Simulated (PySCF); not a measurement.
The group X on CF3-X is varied. Gas-phase values, no solvent. Strings in code marks are SMILES.

Method: PBE-D3(BJ)/def2-TZVP // B3LYP-D3(BJ)/def2-TZVP (PySCF). Excitations are Tamm–Dancoff values on a coarser integration grid. The basis has no diffuse functions, so Rydberg states are missing or too high.

```
species                   HOMO–LUMO gap (eV)  dipole moment (D)  T1 excitation (TDA) (eV)
------------------------  ------------------  -----------------  ------------------------
X = H (`FC(F)F`)                       10.58               1.47                     10.07
X = fluoro (`FC(F)(F)F`)               11.99               0.00                         –
X = bromo                               5.69               0.25                      5.31
X = hydroxy                             8.35               1.96                      8.11
```
